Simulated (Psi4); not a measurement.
**BHF2 (SMILES FBF) at HF/STO-3G**

Aim: the vertical ionisation energy of BHF2 at HF/STO-3G, from 2 runs. 

The results are computed with Psi4 1.11.

1 further run of the same task is left out (set aside as unsound or not needed).

**1. Starting point**

The species is BHF2 (4 atoms), meant as a singlet with charge 0. As SMILES, `FBF`. The coordinates come from a PBE0-D4/def2-TZVP relaxation.

Bond lengths: F1–B2 1.313 Å, B2–F3 1.313 Å, B2–H4 1.191 Å. Angles: F1–B2–F3 118.1°, F1–B2–H4 121.0°, F3–B2–H4 121.0°.

**2. Energy and forces at HF/STO-3G**

Input file job.dat:

```
memory 1.6 GB

molecule molecule1 {
  0 1
  F      1.154300     0.456900    -0.361900
  B     -0.001900    -0.031000     0.025200
  F     -1.095400     0.528700    -0.438900
  H     -0.057000    -0.954600     0.775600
  units angstrom
  symmetry c1
  no_reorient
  no_com
}

set basis STO-3G
set puream true
set e_convergence 1e-09
set d_convergence 1e-08
set scf_type pk

e, wfn = gradient("scf", return_wfn=True)
print_variables()
```

Launch:

```
$ psi4 job.dat job.out -n 1
```

job.out:

```text
[...]
  Running in c1 symmetry.
[...]
  Nuclear repulsion =   61.888554759542060
[...]
  Multiplicity = 1
[...]
  Nalpha       = 12
  Nbeta        = 12
[...]
    Number of basis functions: 16
[...]
   @RHF iter   1:  -221.05684056248688   -1.46446e+00   1.99903e-02 ADIIS/DIIS
[...]
   @RHF iter   9:  -221.13459428567592   -1.42109e-12   7.25823e-09 DIIS
[...]
    Orbital Energies [Eh]
    ---------------------
    Doubly Occupied:
       1A    -25.962934     2A    -25.962780     3A     -7.501310
       4A     -1.538719     5A     -1.502283     6A     -0.678036
       7A     -0.622437     8A     -0.592385     9A     -0.564842
      10A     -0.479118    11A     -0.469830    12A     -0.425741
[...]
  @RHF Final Energy:  -221.13459428567592
   => Energetics <=
    Nuclear Repulsion Energy =             61.8885547595420604
    One-Electron Energy =                -433.4454675672145072
    Two-Electron Energy =                 150.4223185219965444
    Total Energy =                       -221.1345942856759166
[...]
 Multipole Moments:
 ------------------------------------------------------------------------------------
     Multipole            Electronic (a.u.)      Nuclear  (a.u.)        Total (a.u.)
 ------------------------------------------------------------------------------------
 L = 1.  Multiply by 2.5417464519 to convert [e a0] to [Debye]
 Dipole X            :         -0.8824403            0.8760770           -0.0063633
 Dipole Y            :        -14.7693270           14.6657865           -0.1035405
 Dipole Z            :         12.0000057          -11.9158571            0.0841486
 Magnitude           :                                                    0.1335743
[...]
  -Total Gradient:
     Atom            X                  Y                   Z
    ------   -----------------  -----------------  -----------------
       1        0.011691432483     0.005026186611    -0.003991367771
       2       -0.000028967337     0.001280067631    -0.001034768861
       3       -0.010953339722     0.005710841492    -0.004735480929
       4       -0.000709125425    -0.012017095734     0.009761617563
[...]
```

Run time: 1.2 s. Hardware: 1 thread of Intel Xeon 6975P-C (Granite Rapids), shared host; peak memory 0.18 GiB.

**3. The doublet cation: a single-point energy at UHF/STO-3G**

Input file input.inp:

```
memory 1.6 GB

molecule mol {
  1 2
  F      1.154300     0.456900    -0.361900
  B     -0.001900    -0.031000     0.025200
  F     -1.095400     0.528700    -0.438900
  H     -0.057000    -0.954600     0.775600
  symmetry c1
}

set {
  reference uhf
  puream true
  e_convergence 1e-09
  d_convergence 1e-08
  scf_type pk
  maxiter 100
}

e, wfn = energy('hf/STO-3G', return_wfn=True)
oeprop(wfn, 'WIBERG_LOWDIN_INDICES', 'DIPOLE', 'QUADRUPOLE')
```

Launch:

```
$ psi4 input.inp input.out -n 1
```

input.out:

```text
[...]
  Running in c1 symmetry.
[...]
  Nuclear repulsion =   61.888554759542060
[...]
  Multiplicity = 2
[...]
  Nalpha       = 12
  Nbeta        = 11
[...]
    Number of basis functions: 16
[...]
   @UHF iter   1:  -220.60826470779480   -1.01589e+00   2.28206e-02 DIIS/ADIIS
[...]
   @UHF iter  19:  -220.72792010132991   -4.83169e-13   4.46767e-09 DIIS
[...]
   @S^2 Observed:                7.876025171E-01
[...]
    Orbital Energies [Eh]
    ---------------------
    Alpha Occupied:
       1A    -26.510392     2A    -26.510164     3A     -7.934117
       4A     -1.994549     5A     -1.962328     6A     -1.107870
       7A     -1.059955     8A     -1.057484     9A     -0.995640
      10A     -0.934273    11A     -0.924402    12A     -0.891524
    Alpha Virtual:
      13A     -0.071649    14A      0.220004    15A      0.338593
      16A      0.388945
    Beta Occupied:
[...]
  @UHF Final Energy:  -220.72792010132991
   => Energetics <=
    Nuclear Repulsion Energy =             61.8885547595420604
    One-Electron Energy =                -423.0233919785828220
    Two-Electron Energy =                 140.4069171177108615
    Total Energy =                       -220.7279201013299144
  UHF NO Occupations:
  HONO-2 :   10  A 1.9922555
  HONO-1 :   11  A 1.9893774
[...]
 Multipole Moments:
 ------------------------------------------------------------------------------------
     Multipole            Electronic (a.u.)      Nuclear  (a.u.)        Total (a.u.)
 ------------------------------------------------------------------------------------
 L = 1.  Multiply by 2.5417464519 to convert [e a0] to [Debye]
 Dipole X            :          0.0229175           -0.0675938           -0.0446762
 Dipole Y            :          0.3908847           -1.1322755           -0.7413908
 Dipole Z            :         -0.3175590            0.9199550            0.6023959
 Magnitude           :                                                    0.9563144
 L = 2.  Multiply by 1.3450342976 to convert [e a0^2] to [Debye ang]
 Quadrupole XX       :        -90.2288888           81.3672549           -8.8616339
 Quadrupole XY       :          2.0797046           -1.9996459            0.0800587
[...]
```

Wall time 1.1 s (1 thread of Intel Xeon 6975P-C (Granite Rapids), shared host); peak memory 0.18 GiB.

**4. What came out**

Level: HF/STO-3G.

| quantity | value |
| --- | --- |
| singlet BHF2: total energy | -221.13459 Eh |
| singlet BHF2: dipole moment | 0.34 D |
| singlet BHF2: HOMO energy | -11.59 eV |
| singlet BHF2: LUMO energy | 8.42 eV |
| singlet BHF2: HOMO–LUMO gap | 20.00 eV |
| singlet BHF2: largest force on an atom | 0.797 eV/Å |
| doublet cation: total energy | -220.72792 Eh |
| doublet cation: HOMO energy (highest over α and β) | -20.75 eV |
| doublet cation: LUMO energy (lowest over α and β) | -10.43 eV |
| doublet cation: ⟨S²⟩ | 0.788 |
| vertical ionisation energy (to the doublet cation) | 11.066 eV |

**Reading.** The vertical ionisation energy comes to 11.07 eV (255 kcal/mol). The largest force (singlet BHF2) is 0.80 eV/Å: the shape isn't a stationary point for this species at this level. −ε(HOMO) before ionisation, 11.59 eV, is 0.52 eV above this ionisation energy. In a minimal basis such a difference can be off by several eV, whatever the method.
